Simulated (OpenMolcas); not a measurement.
**A workflow on HNO (nitroxyl)**

We compute a series of 9 runs (HF/def2-TZVPPD, CASSCF(4,5)/def2-TZVPPD, CASPT2(4,5)/def2-TZVPPD, CASPT2[IPEA 0](4,5)/def2-TZVPPD, SC-NEVPT2(4,5)/def2-TZVPPD, PC-NEVPT2(4,5)/def2-TZVPPD, MC-PDFT[tPBE](4,5)/def2-TZVPPD, MC-PDFT[ftPBE](4,5)/def2-TZVPPD, and more) of HNO (nitroxyl). 

The results are computed with OpenMolcas 26.06.

## 1. The system as given

HNO: 3 atoms, total charge 0, spin state singlet. SMILES: `N=O`. The N1–H3 distance was set to 1.382 Å, away from the relaxed value.

Bond lengths: N1–O2 1.190 Å. A long bond or contact: N1–H3 1.382 Å.

## 2. A single-point energy at HF/def2-TZVPPD (run 1)

The input, step1.inp:

```
* HNO Hartree-Fock

&GATEWAY
  BASLIB
  $CurrDir
  COORD
  3
  angstrom
  N       -0.227324       0.619652      -0.050496
  O        0.811676       0.704062       0.523164
  H       -0.471600      -0.709980      -0.339350
  BASIS
  def2-TZVPPD
  GROUP
  NoSym

&SEWARD

&SCF
  PRORBITALS
  1 2
```

The basis set def2-TZVPPD is read from a file made from the Basis Set Exchange's data (not shown).

The run is started by

```bash
export MOLCAS_MEM=1860
pymolcas step1.inp > step1.log
```

The log of the run:

```text
--- Start Module: gateway ---
[...]
--- Stop Module: gateway /rc=_RC_ALL_IS_WELL_ ---
--- Start Module: seward ---
[...]
      Basis functions           94
--- Stop Module: seward /rc=_RC_ALL_IS_WELL_ ---
[...]
--- Start Module: scf ---
[...]
       Convergence after  12 Iterations
[...]
::    Total SCF energy                               -129.8013962709
[...]
      Total spin, S                                     0.0000000000
[...]
      Total electronic charge=   16.000000
      Total            charge=   -0.000000
[...]
      Dipole Moment (debye):
      Origin of the operator (angstrom)=    0.3007    0.6200    0.2360
                   X= -5.7359E-01               Y= -1.0617E+00               Z= -4.3603E-01           Total=  1.2831E+00
      Quadrupole Moment (debye*angstrom):
[...]
--- Stop Module: scf /rc=_RC_ALL_IS_WELL_ ---
[...]
```

Run time: 6.9 s. Hardware: 1 thread of Arm Neoverse V1, shared host; peak memory 0.52 GiB.

## 3. A single-point energy at CASSCF(4,5)/def2-TZVPPD (run 2)

The input, step2.input:

```
* HNO CASSCF

&GATEWAY
  BasLib
  $CurrDir
  Coord
  3
  angstrom
  N       -0.227324       0.619652      -0.050496
  O        0.811676       0.704062       0.523164
  H       -0.471600      -0.709980      -0.339350
  Basis
  def2-TZVPPD
  Group
  NoSym

&SEWARD

&RASSCF
  FileOrb
  $CurrDir/step1.ScfOrb
  Spin
  1
  Nactel
  4 0 0
  Inactive
  6
  Ras2
  5
  OrbListing
  NoCore
  OrbAppear
  Compact
```

The basis set def2-TZVPPD is read from a file made from the Basis Set Exchange's data (not shown).

The run is started by

```bash
export MOLCAS_MEM=1860
pymolcas step2.input > step2.log
```

The log of the run:

```text
--- Start Module: gateway ---
[...]
--- Stop Module: gateway /rc=_RC_ALL_IS_WELL_ ---
--- Start Module: seward ---
[...]
      Basis functions           94
--- Stop Module: seward /rc=_RC_ALL_IS_WELL_ ---
[...]
--- Start Module: rasscf ---
[...]
      Number of active orbitals                  5
[...]
      Spin quantum number                      0.0
[...]
      Active orbitals                            5
[...]
      Number of CSFs                            50
[...]
      Number of root(s) required                 1
[...]
 ###    WARNING: Large orbital rotation.                                     ###
 ###############################################################################
      Molecular orbital  10 of symmetry 1 MO space 2  weight is    0.380316
[...]
 ###    WARNING: Large orbital rotation.                                     ###
 ###############################################################################
      Molecular orbital  11 of symmetry 1 MO space 2  weight is    0.060560
[...]
      Convergence after 18 iterations
[...]
      printout of CI-coefficients larger than  0.05 for root  1
      energy=    -129.892893
      conf/sym  11111     Coeff  Weight
             1  22000  -0.95061 0.90366
            10  20020   0.19933 0.03973
            20  02200   0.22187 0.04923
      Natural orbitals and occupation numbers for root  1
      sym 1:   1.892354   1.910173   0.107775   0.086603   0.003095
      ************************************************************************************************************************
      *                                                    Final results                                                     *
[...]
::    RASSCF root number  1 Total energy:   -129.89289294
[...]
      Total electronic charge=   16.000000
      Total            charge=   -0.000000
[...]
      Dipole Moment (debye):
      Origin of the operator (angstrom)=    0.3007    0.6200    0.2360
                   X= -3.3933E-01               Y= -8.8402E-01               Z= -2.8804E-01           Total=  9.8975E-01
      Quadrupole Moment (debye*angstrom):
[...]
--- Stop Module: rasscf /rc=_RC_ALL_IS_WELL_ ---
[...]
```

Run time: 12 s. Hardware: 1 thread of Arm Neoverse V1, shared host; peak memory 0.52 GiB.


## 4. A single-point energy at MRCI(4,5)/def2-TZVPPD (run 9)

The input, step9.inp:

```
* HNO MRCI
&GATEWAY
BasLib
$CurrDir
Coord
3
angstrom
N       -0.227324       0.619652      -0.050496
O        0.811676       0.704062       0.523164
H       -0.471600      -0.709980      -0.339350
Basis
def2-TZVPPD
Group
NoSym
&SEWARD
&RASSCF
FileOrb
$CurrDir/step2.RasOrb
Spin
1
Nactel
4 0 0
Inactive
6
Ras2
5
OrbListing
NoCore
OrbAppear
Compact
&MOTRA
LumOrb
Frozen
2
&GUGA
Electrons
12
Spin
1
Inactive
4
Active
5
CIAll
1
&MRCI
SDCI
```

The basis set def2-TZVPPD is read from a file made from the Basis Set Exchange's data (not shown).

The run is started by

```bash
export MOLCAS_MEM=1860
pymolcas step9.inp > step9.log
```

The log of the run:

```text
--- Start Module: gateway ---
[...]
--- Stop Module: gateway /rc=_RC_ALL_IS_WELL_ ---
[...]
      Basis functions           94
[...]
      Number of active orbitals                  5
[...]
      Spin quantum number                      0.0
[...]
      Active orbitals                            5
[...]
      Number of CSFs                            50
[...]
      Number of root(s) required                 1
[...]
      Convergence after  4 iterations
[...]
      printout of CI-coefficients larger than  0.05 for root  1
      energy=    -129.892893
      conf/sym  11111     Coeff  Weight
             1  22000  -0.95061 0.90366
            10  20020   0.19933 0.03973
            20  02200   0.22187 0.04923
      Natural orbitals and occupation numbers for root  1
      sym 1:   1.892355   1.910174   0.107775   0.086602   0.003095
      ************************************************************************************************************************
      *                                                    Final results                                                     *
[...]
::    RASSCF root number  1 Total energy:   -129.89289294
[...]
      Dipole Moment (debye):
      Origin of the operator (angstrom)=    0.3007    0.6200    0.2360
                   X= -3.3933E-01               Y= -8.8400E-01               Z= -2.8804E-01           Total=  9.8973E-01
      Quadrupole Moment (debye*angstrom):
[...]
      *** WARNING: Default frozen orbitals is overwritten by user input.
      *** Default values:   2
[...]
--- Start Module: guga ---
[...]
--- Stop Module: guga /rc=_RC_ALL_IS_WELL_ ---
--- Start Module: mrci ---
[...]
       (But an ACPF correction will be computed)
       USE THE DEFAULT ACPF G-VALUE GFAC=  0.16666666666666666
[...]
                      CI ENERGY:  -130.24848092
[...]
                ACPF CORRECTION:    -0.02800177
[...]
      Total electronic charge=   16.000000
      Total            charge=    0.000000
[...]
     ACPF CORRECTION:     -0.02800177
[...]
  CI State   1     Total energy:   -130.24848092     QDav:     -0.03413981     QACPF:     -0.02800177
[...]
--- Stop Module: mrci /rc=_RC_ALL_IS_WELL_ ---
[...]
```

Wall time 5.5 min (1 thread of Arm Neoverse V1, shared host); peak memory 0.52 GiB.

## 5. Overview of the runs

| run | level | active rule | inactive | energy (Eh) | dipole moment (D) of the reference | wall time |
| --- | --- | --- | --- | --- | --- | --- |
| 1 | HF/def2-TZVPPD | – | – | -129.801396 | 1.28 | 6.9 s |
| 2 | CASSCF(4,5)/def2-TZVPPD | frontier window | 6 | – | – | 12 s |
| 3 | CASPT2(4,5)/def2-TZVPPD | frontier window | 6 | – | – | 8.4 s |
| 4 | CASPT2[IPEA 0](4,5)/def2-TZVPPD | frontier window | 6 | – | – | 8.4 s |
| 5 | SC-NEVPT2(4,5)/def2-TZVPPD | frontier window | 6 | – | – | 7.5 s |
| 6 | PC-NEVPT2(4,5)/def2-TZVPPD | frontier window | 6 | – | – | 7.5 s |
| 7 | MC-PDFT[tPBE](4,5)/def2-TZVPPD | frontier window | 6 | – | – | 7.8 s |
| 8 | MC-PDFT[ftPBE](4,5)/def2-TZVPPD | frontier window | 6 | – | – | 7.8 s |
| 9 | MRCI(4,5)/def2-TZVPPD | frontier window | 6 | – | – | 5.5 min |

## 6. Results

| quantity | value |
| --- | --- |
| run 1, HF/def2-TZVPPD: total energy | -129.80140 Eh |
| run 1, HF/def2-TZVPPD: dipole moment | 1.28 D |
| run 1, HF/def2-TZVPPD: HOMO energy | -10.93 eV |
| run 1, HF/def2-TZVPPD: LUMO energy | 2.01 eV |
| run 1, HF/def2-TZVPPD: HOMO–LUMO gap | 12.95 eV |

All runs together took 6.6 min, the longest 5.5 min. 8 of the 9 runs ended normally but are set aside, since settings or state are in doubt.
